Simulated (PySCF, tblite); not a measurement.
# C₃H₅F: bond homolysis

What do calculations give for the bond homolysis of C₃H₅F (`C=CCF`)?

Computed with tblite 0.8.0 and PySCF 2.14.0 and routines of our own; the level stands in each step. Atoms count from 0.

## (1) The system as given

9 atoms, charge 0, multiplicity 1; geometry from: start built from the parent or by distance geometry.

## (2) Optimising the geometry with GFN2-xTB

Job settings and geometry (Å):

```
{"job": {"kind": "relax", "xc": "GFN2-xTB", "basis": "xTB"}, "charge": 0, "multiplicity": 1}
C      1.317200     0.329000     0.344700
C      0.312600    -0.066400    -0.492000
C     -1.096100    -0.232000    -0.077200
F     -1.324600     0.123500     1.201800
H      1.093500     0.589300     1.397200
H      2.314200     0.419600    -0.006800
H      0.568800    -0.317900    -1.509100
H     -1.730500     0.434000    -0.691400
H     -1.427900    -1.267100    -0.217700
```

Launch:

```
> OMP_NUM_THREADS=1 python redox_run.py task.json out
```

One launch serves the whole session: the jobs run in the order shown.

The log of the run:

```text
step      E/eV     max force
  0    -371.68428    3.140
  1    -371.74489    2.570
  2    -371.78863    0.371
  3    -371.79212    0.139
  4    -371.79402    0.116
  5    -371.79471    0.108
  6    -371.79532    0.068
  7    -371.79556    0.059
  8    -371.79581    0.050
  9    -371.79595    0.030
 10    -371.79603    0.023
 11    -371.79606    0.017
 12    -371.79608    0.015
 13    -371.79609    0.010
```

Step by step:

```
step  energy from step 0 (eV)  largest force (eV/Å)
   0                   0.0000                3.1400
   1                  -0.0606                2.5701
   2                  -0.1044                0.3705
   3                  -0.1078                0.1388
   4                  -0.1097                0.1155
   5                  -0.1104                0.1085
   6                  -0.1110                0.0680
   7                  -0.1113                0.0591
   8                  -0.1115                0.0497
   9                  -0.1117                0.0300
  10                  -0.1117                0.0227
  11                  -0.1118                0.0167
  12                  -0.1118                0.0149
  13                  -0.1118                0.0097
```

Close pairs (by a distance rule), those that changed most:

```
 bond  before (Å)  after (Å)  change (Å)
C0–C1       1.366      1.319      -0.047
C0–H4       1.107      1.077      -0.030
C2–F3       1.347      1.371      +0.024
C1–C2       1.478      1.496      +0.018
C0–H5       1.061      1.076      +0.015
C2–H7       1.106      1.098      -0.008
C1–H6       1.079      1.081      +0.003
C2–H8       1.096      1.098      +0.002
```

The next job starts from the end point, and lists it.

## (3) Vibrational analysis with GFN2-xTB

Job settings and geometry (Å):

```
{"job": {"kind": "ir", "xc": "GFN2-xTB", "basis": "xTB"}, "charge": 0, "multiplicity": 1}
C      1.300765     0.331402     0.340410
C      0.343649    -0.067813    -0.474193
C     -1.094292    -0.220767    -0.091307
F     -1.325331     0.115048     1.217930
H      1.095640     0.580538     1.367768
H      2.321081     0.424661     0.012762
H      0.540926    -0.320796    -1.506803
H     -1.731957     0.430628    -0.702875
H     -1.423358    -1.260915    -0.214052
```

The log of the run:

```text
mode    cm-1     km/mol
  1     125.9      5.12
  2     250.5      4.15
  3     545.7      2.80
  4     580.6      4.95
  5     898.6      9.79
  6     931.2      4.59
  7     972.6      0.15
  8     993.1     45.70
  9    1022.1     25.93
 10    1108.5     40.46
 11    1204.1      3.76
 12    1273.5      1.81
 13    1319.3      6.75
 14    1404.0      0.44
 15    1428.6      3.00
 16    1720.2      7.68
 17    2901.9     28.47
 18    2920.6     31.80
 19    3068.4     29.76
 20    3114.1      8.42
 21    3142.7     31.61
ZPE 184.981  H(298)-E 199.701  G(298)-E 114.069 kJ/mol  S 287.21 J/(mol K)
```

The strongest bands and the atoms that carry them (share of the mass-weighted mode):

```
cm⁻¹  km/mol                               atoms
 899     9.8           H5 47 %, C0 20 %, H4 12 %
 993    45.7  H5 23 %, F3 17 %, C2 16 %, H4 15 %
1022    25.9                    H6 44 %, H4 38 %
1108    40.5           C2 30 %, F3 15 %, C1 15 %
2902    28.5                    H8 49 %, H7 42 %
2921    31.8                    H7 51 %, H8 45 %
3068    29.8                             H6 91 %
3143    31.6                    H5 50 %, H4 38 %
```

## (4) Relaxing the molecule at PBE0-D3(BJ)/def2-SVP

The job, as its differences from that of step 3:

```diff
@@ -1,2 +1,2 @@
-{"job": {"kind": "ir", "xc": "GFN2-xTB", "basis": "xTB"}, "charge": 0, "multiplicity": 1}
+{"job": {"xc": "PBE0", "basis": "def2-SVP", "d3": "d3bj", "grid": 1, "kind": "geom"}, "charge": 0, "multiplicity": 1}
 C      1.300765     0.331402     0.340410
```

The log of the run:

```text
step   0  E = -216.73457934  max force = 0.018382
step   1  E = -216.73579242  max force = 0.001866
step   2  E = -216.73580846  max force = 0.000142
step   3  E = -216.73580952  max force = 0.000193
optimisation converged
```

Wall time 6.5 s (1 thread of Arm Neoverse V1, shared host).

Step by step:

```
step  energy from step 0 (eV)  largest force component (eV/Å)
   0                   0.0000                          0.9452
   1                  -0.0330                          0.0960
   2                  -0.0334                          0.0073
   3                  -0.0335                          0.0099
```

Distances of close pairs at the start and the end, largest changes first:

```
 bond  before (Å)  after (Å)  change (Å)
C0–H5       1.076      1.092      +0.017
C0–H4       1.077      1.093      +0.016
C1–H6       1.081      1.097      +0.015
C0–C1       1.319      1.331      +0.013
C2–H7       1.098      1.106      +0.009
C2–H8       1.098      1.106      +0.009
C1–C2       1.496      1.491      -0.005
C2–F3       1.371      1.368      -0.004
```

The next job starts from the end point, and lists it.

```
                         at the end point                 value
  point group (found at 0.08 Å tolerance)                    Cs
rotational constants (GHz, main isotopes)  17.410, 6.048, 4.619
                        dipole moment (D)                  1.64
```

## (5) Harmonic vibrations (C3H5F): PBE0-D3(BJ)/def2-SVP

Job settings and geometry (Å):

```
{"job": {"xc": "PBE0", "basis": "def2-SVP", "d3": "d3bj", "grid": 2, "kind": "hessian"}, "charge": 0, "multiplicity": 1}
C      1.302656     0.338271     0.324627
C      0.325110    -0.069521    -0.481969
C     -1.097641    -0.220917    -0.061260
F     -1.279240     0.100315     1.255610
H      1.095045     0.589538     1.367650
H      2.331180     0.432043    -0.030929
H      0.529940    -0.322415    -1.529172
H     -1.748957     0.427513    -0.677201
H     -1.433482    -1.262906    -0.220898
```

The log of the run:

```text
coarse grid: 7448 points
cycle   1  E = -216.6595909297  dE =  2.825e-01  |g| = 4.788e-01  |ddm| = 2.881e+00
cycle   2  E = -216.6293132010  dE =  3.028e-02  |g| = 6.432e-01  |ddm| = 9.770e-01
cycle   3  E = -216.7031146212  dE = -7.380e-02  |g| = 7.067e-02  |ddm| = 5.834e-01
cycle   4  E = -216.7041011995  dE = -9.866e-04  |g| = 3.179e-02  |ddm| = 8.659e-02
cycle   5  E = -216.7043476734  dE = -2.465e-04  |g| = 8.599e-03  |ddm| = 3.175e-02
cycle   6  E = -216.7043649160  dE = -1.724e-05  |g| = 2.136e-03  |ddm| = 8.904e-03
cycle   7  E = -216.7043660400  dE = -1.124e-06  |g| = 1.695e-04  |ddm| = 2.078e-03
final grid: 72088 points
cycle   8  E = -216.7358186365  dE = -1.589e-05  |g| = 6.083e-03  |ddm| = 1.637e-02
cycle   9  E = -216.7358153853  dE =  3.251e-06  |g| = 7.561e-03  |ddm| = 1.151e-02
cycle  10  E = -216.7358274362  dE = -1.205e-05  |g| = 8.917e-04  |ddm| = 6.352e-03
cycle  11  E = -216.7358275979  dE = -1.616e-07  |g| = 1.766e-04  |ddm| = 8.966e-04
cycle  12  E = -216.7358276040  dE = -6.105e-09  |g| = 9.070e-05  |ddm| = 2.237e-04
cycle  13  E = -216.7358276060  dE = -2.035e-09  |g| = 9.910e-06  |ddm| = 8.294e-05
cycle  14  E = -216.7358276060  dE = -2.098e-11  |g| = 1.798e-06  |ddm| = 1.142e-05
converged SCF energy = -216.7358276060

mode    cm-1
  1     184.6
  2     267.4
  3     558.9
  4     619.1
  5     932.6
  6     951.3
  7    1015.7
  8    1020.5
  9    1042.4
 10    1173.2
 11    1264.0
 12    1297.6
 13    1403.2
 14    1429.6
 15    1476.4
 16    1751.3
 17    3032.8
 18    3078.8
 19    3172.0
 20    3186.3
 21    3282.6
ZPE 192.242  H(298)-E 206.457  G(298)-E 121.984 kJ/mol  S 283.32 J/(mol K)
```

It took 53 s on 1 thread of Arm Neoverse V1, shared host; peak memory 1.2 GiB.

Zero-point energy 192.24 kJ/mol (xTB gave 184.98).

## (6) Single point (C₃H₅F): M06-2X/def2-TZVP

Geometry: PBE0-D3(BJ)/def2-SVP.

The job, as its differences from that of step 5:

```diff
@@ -1,2 +1,2 @@
-{"job": {"xc": "PBE0", "basis": "def2-SVP", "d3": "d3bj", "grid": 2, "kind": "hessian"}, "charge": 0, "multiplicity": 1}
+{"job": {"kind": "sp", "xc": "M06-2X", "basis": "def2-TZVP", "grid": 3}, "charge": 0, "multiplicity": 1}
 C      1.302656     0.338271     0.324627
```

The log of the run:

```text
coarse grid: 33200 points
cycle   1  E = -217.0867202790  dE =  4.300e-01  |g| = 4.719e-01  |ddm| = 2.044e+00
cycle   2  E = -217.0838291610  dE =  2.891e-03  |g| = 5.424e-01  |ddm| = 5.898e-01
cycle   3  E = -217.1302215344  dE = -4.639e-02  |g| = 4.867e-02  |ddm| = 3.113e-01
cycle   4  E = -217.1305613001  dE = -3.398e-04  |g| = 2.698e-02  |ddm| = 4.064e-02
cycle   5  E = -217.1307277654  dE = -1.665e-04  |g| = 5.979e-03  |ddm| = 1.926e-02
cycle   6  E = -217.1307354834  dE = -7.718e-06  |g| = 2.288e-03  |ddm| = 4.972e-03
final grid: 105656 points
cycle   7  E = -217.1314319929  dE = -5.243e-06  |g| = 2.556e-03  |ddm| = 1.122e-02
cycle   8  E = -217.1314312930  dE =  6.999e-07  |g| = 3.112e-03  |ddm| = 3.447e-03
cycle   9  E = -217.1314336509  dE = -2.358e-06  |g| = 2.674e-04  |ddm| = 1.813e-03
cycle  10  E = -217.1314336664  dE = -1.552e-08  |g| = 1.062e-04  |ddm| = 2.136e-04
cycle  11  E = -217.1314336690  dE = -2.565e-09  |g| = 2.708e-05  |ddm| = 1.090e-04
converged SCF energy = -217.1314336690
```

It took 8.2 s on 1 thread of Arm Neoverse V1, shared host; peak memory 0.74 GiB.

## (7) Optimising the geometry with GFN2-xTB

This step treats C3H4F radical, labelled `C=[C]CF` (the label fixes atoms and charge, not where charge and spin sit).

Job settings and geometry (Å):

```
{"job": {"kind": "relax", "xc": "GFN2-xTB", "basis": "xTB"}, "charge": 0, "multiplicity": 2}
C      1.318900     0.332200     0.319300
C      0.314400    -0.060900    -0.505000
C     -1.080200    -0.228500    -0.058100
F     -1.281700     0.114900     1.235000
H      1.091800     0.585700     1.379000
H      2.320200     0.430300    -0.039700
H     -1.748500     0.433300    -0.688200
H     -1.422000    -1.253900    -0.215900
```

The log of the run:

```text
step      E/eV     max force
  0    -355.09559    4.076
  1    -355.22969    3.390
  2    -355.31053    0.760
  3    -355.32199    0.422
  4    -355.33141    0.287
  5    -355.33608    0.319
  6    -355.34769    0.338
  7    -355.35642    0.299
  8    -355.36636    0.334
  9    -355.37622    0.367
 10    -355.38617    0.390
 11    -355.39394    0.368
 12    -355.39972    0.238
 13    -355.40439    0.153
 14    -355.40758    0.125
 15    -355.40887    0.088
 16    -355.40965    0.088
 17    -355.41018    0.050
 18    -355.41033    0.027
 19    -355.41038    0.021
 20    -355.41041    0.010
 21    -355.41043    0.007
```

Along the way:

```
step  energy from step 0 (eV)  largest force (eV/Å)
   0                   0.0000                4.0756
   1                  -0.1341                3.3898
   2                  -0.2149                0.7604
   3                  -0.2264                0.4225
   4                  -0.2358                0.2868
   5                  -0.2405                0.3186
   6                  -0.2521                0.3382
   7                  -0.2608                0.2994
   8                  -0.2708                0.3337
   9                  -0.2806                0.3665
  10                  -0.2906                0.3901
  11                  -0.2983                0.3677
  12                  -0.3041                0.2382
  13                  -0.3088                0.1528
  14                  -0.3120                0.1247
  15                  -0.3133                0.0882
  16                  -0.3141                0.0883
  17                  -0.3146                0.0495
  18                  -0.3147                0.0267
  19                  -0.3148                0.0206
  20                  -0.3148                0.0104
  21                  -0.3148                0.0068
```

Close pairs (by a distance rule), those that changed most:

```
 bond  before (Å)  after (Å)  change (Å)
C0–C1       1.358      1.290      -0.068
C2–F3       1.353      1.402      +0.049
C2–H6       1.132      1.096      -0.036
C1–C2       1.474      1.449      -0.025
C0–H4       1.113      1.092      -0.021
C0–H5       1.068      1.080      +0.012
C2–H7       1.092      1.096      +0.004
```

The end geometry stands in the next job.

## (8) Infrared spectrum with GFN2-xTB

Job settings and geometry (Å):

```
{"job": {"kind": "ir", "xc": "GFN2-xTB", "basis": "xTB"}, "charge": 0, "multiplicity": 2}
C      1.363233     0.353876     0.340886
C      0.281235    -0.011366    -0.258700
C     -1.140570    -0.229865    -0.086790
F     -1.574652     0.052020     1.215994
H      1.399827     0.644359     1.392800
H      2.317057     0.397298    -0.164073
H     -1.725862     0.424154    -0.743819
H     -1.407482    -1.277314    -0.269798
```

The log of the run:

```text
mode    cm-1     km/mol
  1     111.2     11.28
  2     155.4      9.21
  3     395.9      1.04
  4     502.5     14.49
  5     845.9     36.61
  6     861.2    107.90
  7     924.7     12.02
  8     957.5      6.47
  9     976.9      1.73
 10    1186.8      4.86
 11    1280.1      7.12
 12    1348.8     10.80
 13    1403.1      3.25
 14    1834.7     32.00
 15    2871.9      3.36
 16    2915.6     16.86
 17    2927.2     21.88
 18    3047.4      5.83
ZPE 146.823  H(298)-E 162.494  G(298)-E 73.229 kJ/mol  S 299.40 J/(mol K)
```

Which atoms move in the most intense modes:

```
cm⁻¹  km/mol                               atoms
 111    11.3           H4 38 %, C1 20 %, H5 10 %
 502    14.5           C1 42 %, F3 26 %, C2 15 %
 846    36.6           H5 38 %, H4 28 %, C0 21 %
 861   107.9                    C2 60 %, F3 38 %
 925    12.0  H5 31 %, C0 24 %, C2 20 %, H4 17 %
1835    32.0                    C1 60 %, C0 36 %
2916    16.9                    H6 49 %, H7 42 %
2927    21.9                    H7 51 %, H6 45 %
```

## (9) Geometry optimisation at PBE0-D3(BJ)/def2-SVP

This step treats C3H4F radical, labelled `C=[C]CF` (the label fixes atoms and charge, not where charge and spin sit).

The job, as its differences from that of step 8:

```diff
@@ -1,2 +1,2 @@
-{"job": {"kind": "ir", "xc": "GFN2-xTB", "basis": "xTB"}, "charge": 0, "multiplicity": 2}
+{"job": {"xc": "PBE0", "basis": "def2-SVP", "d3": "d3bj", "grid": 1, "kind": "geom"}, "charge": 0, "multiplicity": 2}
 C      1.363233     0.353876     0.340886
```

The log of the run:

```text
step   0  E = -216.05352015  max force = 0.018724
step   1  E = -216.05512688  max force = 0.010207
step   2  E = -216.05507187  max force = 0.008271
step   3  E = -216.05534567  max force = 0.003954
step   4  E = -216.05537811  max force = 0.002905
step   5  E = -216.05541770  max force = 0.000504
step   6  E = -216.05542561  max force = 0.000276
optimisation converged
```

Wall time 16 s (1 thread of Arm Neoverse V1, shared host).

Along the way: (the energy doesn't fall at every step)

```
step  energy from step 0 (eV)  largest force component (eV/Å)
   0                   0.0000                          0.9628
   1                  -0.0437                          0.5249
   2                  -0.0422                          0.4253
   3                  -0.0497                          0.2033
   4                  -0.0506                          0.1494
   5                  -0.0516                          0.0259
   6                  -0.0519                          0.0142
```

Distances of close pairs at the start and the end, largest changes first:

```
 bond  before (Å)  after (Å)  change (Å)
C2–F3       1.402      1.379      -0.023
C0–C1       1.290      1.311      +0.021
C1–C2       1.449      1.467      +0.018
C0–H5       1.080      1.096      +0.015
C0–H4       1.092      1.101      +0.009
C2–H6       1.096      1.105      +0.008
C2–H7       1.096      1.105      +0.008
```

The end geometry stands in the next job.

```
                         at the end point                 value
rotational constants (GHz, main isotopes)  21.342, 5.463, 4.473
                        dipole moment (D)                  1.03
                                     ⟨S²⟩                 0.764
```

## (10) Harmonic vibrations (C3H4F radical, C=[C]CF): PBE0-D3(BJ)/def2-SVP

Job settings and geometry (Å):

```
{"job": {"xc": "PBE0", "basis": "def2-SVP", "d3": "d3bj", "grid": 2, "kind": "hessian"}, "charge": 0, "multiplicity": 2}
C      1.364061     0.380740     0.244008
C      0.249262     0.013794    -0.340629
C     -1.155812    -0.237724    -0.004162
F     -1.383159    -0.067829     1.344829
H      1.380687     0.602643     1.321974
H      2.309097     0.479039    -0.301318
H     -1.814019     0.452216    -0.562112
H     -1.438640    -1.268998    -0.281508
```

The log of the run:

```text
coarse grid: 6824 points
cycle   1  E = -215.9725236489  dE =  3.243e-01  |g| = 3.511e-01  |ddm| = 2.016e+00
cycle   2  E = -215.9292101831  dE =  4.331e-02  |g| = 5.056e-01  |ddm| = 7.256e-01
cycle   3  E = -216.0212421810  dE = -9.203e-02  |g| = 5.649e-02  |ddm| = 4.457e-01
cycle   4  E = -216.0227491909  dE = -1.507e-03  |g| = 2.917e-02  |ddm| = 8.959e-02
cycle   5  E = -216.0232779032  dE = -5.287e-04  |g| = 9.857e-03  |ddm| = 3.238e-02
cycle   6  E = -216.0233672351  dE = -8.933e-05  |g| = 4.236e-03  |ddm| = 1.442e-02
cycle   7  E = -216.0234062923  dE = -3.906e-05  |g| = 2.088e-03  |ddm| = 1.007e-02
cycle   8  E = -216.0234278693  dE = -2.158e-05  |g| = 1.085e-03  |ddm| = 1.059e-02
cycle   9  E = -216.0234320098  dE = -4.141e-06  |g| = 5.008e-04  |ddm| = 4.845e-03
final grid: 66720 points
cycle  10  E = -216.0553942279  dE = -1.434e-05  |g| = 4.021e-03  |ddm| = 9.461e-03
cycle  11  E = -216.0553914606  dE =  2.767e-06  |g| = 5.118e-03  |ddm| = 7.543e-03
cycle  12  E = -216.0554016375  dE = -1.018e-05  |g| = 5.324e-04  |ddm| = 4.104e-03
cycle  13  E = -216.0554017690  dE = -1.315e-07  |g| = 1.370e-04  |ddm| = 5.566e-04
cycle  14  E = -216.0554017951  dE = -2.606e-08  |g| = 1.033e-04  |ddm| = 2.681e-04
cycle  15  E = -216.0554018108  dE = -1.574e-08  |g| = 5.702e-05  |ddm| = 1.960e-04
cycle  16  E = -216.0554018224  dE = -1.159e-08  |g| = 1.843e-05  |ddm| = 2.451e-04
cycle  17  E = -216.0554018244  dE = -2.003e-09  |g| = 5.049e-06  |ddm| = 1.325e-04
cycle  18  E = -216.0554018245  dE = -6.975e-11  |g| = 2.264e-06  |ddm| = 2.306e-05
converged SCF energy = -216.0554018245

mode    cm-1
  1     169.1
  2     178.0
  3     439.9
  4     557.3
  5     887.4
  6     931.7
  7     979.9
  8    1011.3
  9    1074.2
 10    1252.0
 11    1366.0
 12    1395.7
 13    1460.4
 14    1800.6
 15    3050.4
 16    3100.7
 17    3101.8
 18    3212.1
ZPE 155.325  H(298)-E 170.252  G(298)-E 82.628 kJ/mol  S 293.89 J/(mol K)
```

Run time: 81 s. Hardware: 1 thread of Arm Neoverse V1, shared host; peak memory 1.3 GiB.

Zero-point energy 155.32 kJ/mol (xTB gave 146.82).

## (11) Single point (C₃H₄F radical, C=[C]CF): M06-2X/def2-TZVP

Geometry: PBE0-D3(BJ)/def2-SVP.

The job, as its differences from that of step 10:

```diff
@@ -1,2 +1,2 @@
-{"job": {"xc": "PBE0", "basis": "def2-SVP", "d3": "d3bj", "grid": 2, "kind": "hessian"}, "charge": 0, "multiplicity": 2}
+{"job": {"kind": "sp", "xc": "M06-2X", "basis": "def2-TZVP", "grid": 3}, "charge": 0, "multiplicity": 2}
 C      1.364061     0.380740     0.244008
```

The log of the run:

```text
coarse grid: 30728 points
cycle   1  E = -216.3965055867  dE =  4.544e-01  |g| = 3.432e-01  |ddm| = 1.450e+00
cycle   2  E = -216.3920174719  dE =  4.488e-03  |g| = 4.149e-01  |ddm| = 4.822e-01
cycle   3  E = -216.4474707731  dE = -5.545e-02  |g| = 4.051e-02  |ddm| = 2.422e-01
cycle   4  E = -216.4486601854  dE = -1.189e-03  |g| = 2.437e-02  |ddm| = 5.563e-02
cycle   5  E = -216.4491342931  dE = -4.741e-04  |g| = 9.864e-03  |ddm| = 2.498e-02
cycle   6  E = -216.4492841342  dE = -1.498e-04  |g| = 4.905e-03  |ddm| = 2.012e-02
cycle   7  E = -216.4493220553  dE = -3.792e-05  |g| = 2.212e-03  |ddm| = 1.042e-02
cycle   8  E = -216.4493321496  dE = -1.009e-05  |g| = 7.584e-04  |ddm| = 5.092e-03
cycle   9  E = -216.4493346394  dE = -2.490e-06  |g| = 3.344e-04  |ddm| = 2.816e-03
final grid: 95848 points
cycle  10  E = -216.4499363780  dE = -6.220e-06  |g| = 7.460e-04  |ddm| = 9.306e-03
cycle  11  E = -216.4499365884  dE = -2.104e-07  |g| = 5.932e-04  |ddm| = 1.090e-03
cycle  12  E = -216.4499367090  dE = -1.207e-07  |g| = 1.811e-04  |ddm| = 4.800e-04
cycle  13  E = -216.4499367415  dE = -3.249e-08  |g| = 8.993e-05  |ddm| = 2.280e-04
cycle  14  E = -216.4499367530  dE = -1.148e-08  |g| = 4.136e-05  |ddm| = 1.322e-04
cycle  15  E = -216.4499367583  dE = -5.266e-09  |g| = 2.119e-05  |ddm| = 1.184e-04
converged SCF energy = -216.4499367583
```

Run time: 16 s. Hardware: 1 thread of Arm Neoverse V1, shared host; peak memory 0.68 GiB.

(Part 1 of 4 ends here.)
